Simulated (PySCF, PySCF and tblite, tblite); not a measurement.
# C₅H₈: telling isomers apart by computed NMR, part 3 of 3

PySCF and tblite. Atoms count from 0. Earlier steps stand in the parts before.

## 20. The ensemble, isomer D: properties at HCTH407/aug-cc-pVDZ

Job settings and geometry (Å):

```
{"job": {"study": "conf", "smiles": "C#CC(C)C", "search": {"seed": 9763, "n_embed": 45, "ff_keep": 10, "window": 2.5, "nmax": 6, "temps": [250, 298.15, 350], "t_ref": 298.15, "order": 0.0005}, "level": {"nmr": {"xc": "HCTH407", "basis": "aug-cc-pVDZ"}, "sp": {"xc": "PBE0", "basis": "def2-SVPD"}, "alter": {"geometry": "GFN1-xTB"}, "change": "HCTH407/aug-cc-pVDZ; energies PBE0/def2-SVPD; GFN1-xTB geometries"}, "kind": "conf"}, "charge": 0, "multiplicity": 1}
C      2.472595    -0.361595     0.100777
C      1.302416    -0.276873    -0.148836
C     -0.128860    -0.159442    -0.422410
C     -0.552551     1.315320    -0.391701
C     -0.929814    -0.984374     0.594122
H      3.506370    -0.442244     0.307838
H     -0.322422    -0.558870    -1.428202
H      0.018089     1.885151    -1.124958
H     -0.376017     1.741779     0.596078
H     -1.613423     1.402963    -0.627190
H     -0.623738    -2.029691     0.553707
H     -1.994578    -0.921262     0.368551
H     -0.762453    -0.610375     1.604495
```

Standard output:

```text
conformer  sym    E(xTB)   E(DFT)   G(298.15 K)  weight  dipole/D
    1     Cs      0.000    0.000    0.000   1.0000    0.769

mean shielding (ppm) by class
class atoms           250 K   298.15 K      350 K
  0 C  0            133.921    133.921    133.921
  1 C  1            110.301    110.301    110.301
  2 C  2            164.591    164.591    164.591
  3 C  3,4          168.412    168.412    168.412
  4 H  5             30.318     30.318     30.318
  5 H  6             28.925     28.925     28.925
  6 H  7,8,9          30.47      30.47      30.47
```

It took 24 s on 1 thread of Intel Xeon 6975P-C, shared host. This counts the runs that the step sums up.

Against the first level, at 298 K (shieldings, ppm; largest changes first):

```csv
atoms,B97-2/pcSseg-1 in chloroform,HCTH407/aug-cc-pVDZ,change
C0,115.3,133.9,+18.7
C1,92.8,110.3,+17.5
"C3, C4",161.2,168.4,+7.2
C2,163.2,164.6,+1.4
H6,29.17,28.93,-0.25
H5,30.11,30.32,+0.21
"H7, H8, H9 and 3 more",30.53,30.47,-0.06
```

Weights: from B3LYP/def2-SVP in chloroform energies 1: 100 %; from PBE0/def2-SVPD energies 1: 100 % (with a dispersion term where the level has one and the same thermal terms, so they don't follow from the SCF energies alone). Times: 11 s and 24 s.

## 21. Which isomer fits the signals?

Job settings and geometry (Å):

```
{"job": {"study": "set", "relation": "constitutional isomers", "members": [{"smiles": "[CH3:1][C:2]#[C:3][CH2:4][CH3:5]"}, {"smiles": "[CH2:1]=[C:2]=[C:3]([CH3:4])[CH3:5]"}, {"smiles": "[CH3:1][CH:2]=[C:3]=[CH:4][CH3:5]"}, {"smiles": "[CH:1]#[C:2][CH:3]([CH3:4])[CH3:5]"}], "charge": 0, "search": {"seed": 9763, "n_embed": 45, "ff_keep": 10, "window": 2.5, "nmax": 6, "temps": [250, 298.15, 350], "t_ref": 298.15, "order": 0.0005}, "level": {"nmr": {"xc": "B97-2", "basis": "pcSseg-1", "solvent": "chloroform"}, "sp": {"xc": "B3LYP", "basis": "def2-SVP", "solvent": "chloroform"}}, "dp4": {"C": [2.0, 10], "H": [0.2, 10]}, "second_levels": [{"nmr": {"xc": "HCTH407", "basis": "aug-cc-pVDZ"}, "wide": true, "sp": {"xc": "PBE0", "basis": "def2-SVPD"}, "alter": {"geometry": "GFN1-xTB"}, "change": "HCTH407/aug-cc-pVDZ; energies PBE0/def2-SVPD; GFN1-xTB geometries"}], "kind": "set"}, "charge": 0, "multiplicity": 1}
C      2.547848     0.434314     0.839599
C      1.291089     0.160518     0.174412
C      0.257816    -0.069025    -0.387175
C     -1.011419    -0.338657    -1.038096
C     -2.177952    -0.203934    -0.058731
H      3.207108    -0.430574     0.766010
H      2.372040     0.654785     1.892448
H      3.037704     1.291249     0.377223
H     -0.990071    -1.351497    -1.452522
H     -1.140836     0.363970    -1.867338
H     -3.119833    -0.410805    -0.562840
H     -2.214949     0.803783     0.349574
H     -2.062932    -0.903641     0.766367
```

Standard output:

```text
isomer  G rel   conformers  SMILES
A     0.751      1   CC#CCC
B     0.000      1   C=C=C(C)C
C     0.385      1   CC=C=CC
D     7.014      1   C#CC(C)C

signals of isomer D at the second level: probabilities [0.0, 0.0, 0.0, 1.0]
```

The 4 candidates (constitutional isomers), with energies and dipoles from their ensembles above, at 298 K; shieldings at B97-2/pcSseg-1 in chloroform:

```csv
isomer,SMILES,conformers,ΔE,ΔG,μ rms (D)
A,CC#CCC,1,0.85,0.75,0.09
B,C=C=C(C)C,1,0.00,0.00,0.84
C,CC=C=CC,1,0.74,0.39,0.23
D,C#CC(C)C,1,6.42,7.01,0.92
```

Energies in kcal/mol.

The signals of isomer D, computed at a second level (HCTH407/aug-cc-pVDZ on GFN1-xTB geometries), stand in for a spectrum. The test takes 5 C values, 8 H values (hydrogens on carbon alone). Each candidate's shieldings are matched to them as sorted lists by a straight-line fit, or by a shift alone where signals are few or close (slope 1; a small slope inflates the errors), and the errors are weighed by Student-t tails (C: width 2.0 ppm, H: width 0.2 ppm).

```csv
candidate,C slope,C mean error,C largest,H slope,H mean error,H largest,P(C),P(H),P(all)
A,1.41,5.7,12.6,0.46,0.88,1.27,0.0,0.0,0.0
B,2.86,6.6,11.0,1.86,0.32,1.27,0.0,0.0,0.0
C,2.74,9.6,17.0,2.20,0.32,1.27,0.0,0.0,0.0
D,1.25,1.9,3.6,0.87,0.07,0.29,100.0,100.0,100.0
```

Errors in ppm, probabilities in per cent.

## 22. Outcome

The summary covers parts 1 to 3.

```
                                                    quantity                                                  value
                                        conformers, isomer A   1; the first in weight is no. 1 (Cs), 100 % at 298 K
                           root-mean-square dipole, isomer A                                                 0.09 D
averaged ¹³C shifts, isomer A (B97-2/pcSseg-1 in chloroform)                        85.5, 80.4, 18.1, 16.3, 5.2 ppm
 averaged ¹H shifts, isomer A (B97-2/pcSseg-1 in chloroform)                                   2.35, 2.04, 1.19 ppm
                                        conformers, isomer B  1; the first in weight is no. 1 (C2v), 100 % at 298 K
                           root-mean-square dipole, isomer B                                                 0.84 D
averaged ¹³C shifts, isomer B (B97-2/pcSseg-1 in chloroform)                           214.3, 100.6, 74.3, 23.5 ppm
 averaged ¹H shifts, isomer B (B97-2/pcSseg-1 in chloroform)                                         4.85, 1.85 ppm
                                        conformers, isomer C   1; the first in weight is no. 1 (C2), 100 % at 298 K
                           root-mean-square dipole, isomer C                                                 0.23 D
averaged ¹³C shifts, isomer C (B97-2/pcSseg-1 in chloroform)                                  211.8, 90.7, 19.4 ppm
 averaged ¹H shifts, isomer C (B97-2/pcSseg-1 in chloroform)                                         5.39, 1.84 ppm
                                        conformers, isomer D   1; the first in weight is no. 1 (Cs), 100 % at 298 K
                           root-mean-square dipole, isomer D                                                 0.92 D
averaged ¹³C shifts, isomer D (B97-2/pcSseg-1 in chloroform)                             94.1, 71.6, 25.6, 23.6 ppm
 averaged ¹H shifts, isomer D (B97-2/pcSseg-1 in chloroform)                                   2.63, 1.69, 1.27 ppm
                                       lowest in free energy               B, C, within 0.5 kcal/mol of one another
   signals of D (HCTH407/aug-cc-pVDZ on GFN1-xTB geometries)                                      best fit D, 100 %
```

In words: The search found one conformer for isomer A in the window, so the averages are its own values. The search found one conformer for isomer B in the window, so the averages are its own values. The search found one conformer for isomer C in the window, so the averages are its own values. The search found one conformer for isomer D in the window, so the averages are its own values. Between B97-2/pcSseg-1 in chloroform and HCTH407/aug-cc-pVDZ, C0 of isomer D changes most, by 18.7 ppm of raw shielding (the geometries differ too). The test names the right isomer, D, with 100 %. The stand-in spectrum is computed, so it shares conformers and some errors with the candidates; a measured one would test harder.
